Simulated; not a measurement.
The input, for the program:

```yaml
crystal:
  periodic: [false, false, false]
  atoms:
    - {symbol: B, position_ang: [0.000000, 0.000000, 0.000000]}
    - {symbol: N, position_ang: [0.000000, 0.000000, 2.342000]}
basis:
  gaussian: {orbitals: def2-SVP}
magnetization: {spin_polarized: true, initial_magnetization: 0}
correlation: {method: ccsd_t, electrons: valence, diis_vectors: 2}
scf: {lower_state_search: full}
```

```sh
$ dft run in.yaml --threads 1 --pin off --events-out ev --progress --plain --max-ram 2393MiB
```

The program prints:

```
284 factors; integrals over basis functions are off by at most 4.9e-4 eV
mean field evaluation 1: about -2134.5207 eV, gradient 2.1e1 eV
mean field evaluation 2: about -2134.5214 eV, gradient 2.1e1 eV
mean field evaluation 4: about -2138.7417 eV, gradient 2.5e0 eV
mean field evaluation 8: about -2138.8414 eV, gradient 1.4e-1 eV
mean field evaluation 16: about -2138.8417 eV, gradient 3.2e-5 eV
mean field evaluation 32: about -2141.6869 eV, gradient 8.1e-2 eV
mean field evaluation 64: about -2139.8204 eV, gradient 3.1e0 eV
mean field evaluation 96: about -2138.8417 eV, gradient 2.3e-6 eV
mean field evaluation 128: about -2141.8854 eV, gradient 9.1e0 eV
mean field evaluation 160: about -2139.6771 eV, gradient 1.6e1 eV
...
mean field evaluation 4480: about -2142.1083 eV, gradient 5.5e-1 eV
mean field evaluation 4512: about -2141.5260 eV, gradient 1.2e-2 eV
mean field evaluation 4544: about -2141.7854 eV, gradient 2.1e-2 eV
mean field evaluation 4576: about -2141.5260 eV, gradient 5.8e-6 eV
mean field -2143.65332788 eV, -78.7778067792 hartree, gradient 2.5e-6 eV, S^2 2.086895; 52 other end points of the search recorded, 0 dependent functions left out
determinant -2143.65332788 eV, -78.7778067792 hartree, with singles and doubles -2148.07319200 eV, -78.9402337896 hartree
determinant -2143.58544317 eV, -78.7753120622 hartree, with singles and doubles -2148.57200289 eV, -78.9585647517 hartree
determinant -2143.58033426 eV, -78.7751243130 hartree, with singles and doubles -2148.60654955 eV, -78.9598343182 hartree
determinant -2143.57656817 eV, -78.7749859118 hartree, with singles and doubles -2148.64961237 eV, -78.9614168476 hartree
determinant -2143.49914363 eV, -78.7721406126 hartree, with singles and doubles -2146.42417504 eV, -78.8796335341 hartree
determinant -2143.47627420 eV, -78.7713001765 hartree, with singles and doubles -2147.90370464 eV, -78.9340052440 hartree
determinant -2143.42677512 eV, -78.7694811190 hartree, with singles and doubles -2146.99536781 eV, -78.9006244813 hartree
determinant -2143.30722716 eV, -78.7650878125 hartree, with singles and doubles -2147.62361246 eV, -78.9237120462 hartree
determinant -2142.95031662 eV, -78.7519715918 hartree, with singles and doubles -2148.66254933 eV, -78.9618922720 hartree
determinant -2142.18078666 eV, -78.7236918873 hartree, with singles and doubles -2146.46900057 eV, -78.8812808421 hartree
determinant -2142.12755798 eV, -78.7217357695 hartree, with singles and doubles -2147.37656683 eV, -78.9146332869 hartree
determinant -2141.92501932 eV, -78.7142926112 hartree, with singles and doubles -2147.59555558 eV, -78.9226809751 hartree
determinant -2141.78537581 eV, -78.7091608068 hartree, with singles and doubles -2147.47596027 eV, -78.9182859283 hartree
determinant -2141.54850599 eV, -78.7004560016 hartree, with singles and doubles -2146.15053422 eV, -78.8695774194 hartree
determinant -2141.53398594 eV, -78.6999223994 hartree, with singles and doubles -2147.08904922 eV, -78.9040672097 hartree
determinant -2141.52596334 eV, -78.6996275743 hartree, with singles and doubles -2147.09795570 eV, -78.9043945169 hartree
determinant -2141.51559433 eV, -78.6992465201 hartree, with singles and doubles -2146.23082580 eV, -78.8725280807 hartree
determinant -2141.48389543 eV, -78.6980816070 hartree, with singles and doubles -2146.35736526 eV, -78.8771783201 hartree
determinant -2141.39597156 eV, -78.6948504644 hartree, with singles and doubles -2146.49797788 eV, -78.8823457384 hartree
determinant -2141.31636167 eV, -78.6919248549 hartree, with singles and doubles -2145.84476321 eV, -78.8583405420 hartree
determinant -2141.12816167 eV, -78.6850086324 hartree, with singles and doubles -2145.69355615 eV, -78.8527837850 hartree
determinant -2140.95545188 eV, -78.6786616649 hartree, with singles and doubles -2147.13284762 eV, -78.9056767709 hartree
determinant -2140.63429196 eV, -78.6668592556 hartree, with singles and doubles -2146.82896824 eV, -78.8945094099 hartree
determinant -2140.19678256 eV, -78.6507810814 hartree, with singles and doubles -2146.08034421 eV, -78.8669979844 hartree
determinant -2138.84167263 eV, -78.6009817102 hartree, with singles and doubles -2145.55374179 eV, -78.8476457023 hartree
determinant -2143.65332788 eV, -78.7778067792 hartree, with singles and doubles -2148.21929483 eV, -78.9456029695 hartree
determinant -2143.58544317 eV, -78.7753120622 hartree, with singles and doubles -2148.83925592 eV, -78.9683861195 hartree
determinant -2143.58033426 eV, -78.7751243130 hartree, with singles and doubles -2148.83660529 eV, -78.9682887107 hartree
determinant -2143.57656817 eV, -78.7749859118 hartree, with singles and doubles -2148.83660774 eV, -78.9682888005 hartree
determinant -2142.95031662 eV, -78.7519715918 hartree, with singles and doubles -2148.88610374 eV, -78.9701077450 hartree
2 core orbitals not correlated: weight in the atoms' cores, before any rotation towards them, 1.000 or more for the frozen orbitals, at most 0.000 for the correlated occupied ones
reference -2142.95031662 eV, -78.7519715917 hartree; 4, 4 occupied and 22, 22 virtual orbitals, 284 factors
second order -4.29873004 eV of doubles, -0.00000000 eV of singles
cycle   1  -5.93578503 eV  change    2.1e-6 eV  update   1.7e-5
cycle   2  -5.93578252 eV  change    2.5e-6 eV  update   4.9e-6
cycle   3  -5.93578249 eV  change    2.7e-8 eV  update   3.2e-6
cycle   4  -5.93577934 eV  change    3.2e-6 eV  update   2.0e-6
cycle   5  -5.93577845 eV  change    8.9e-7 eV  update   1.2e-6
cycle   6  -5.93577708 eV  change    1.4e-6 eV  update   8.4e-7
perturbative correction -0.54833843 eV, -0.0201510654 hartree
WARN: the results are in doubt because among natural orbitals the method converges to other amplitudes
Total energy: -2149.43443212 eV, -78.9902584416 hartree
In doubt: among natural orbitals the method converges to other amplitudes
```

Ran on 1 thread of Arm Neoverse V2, shared host: 6 s wall, 0.15 GiB peak host memory.
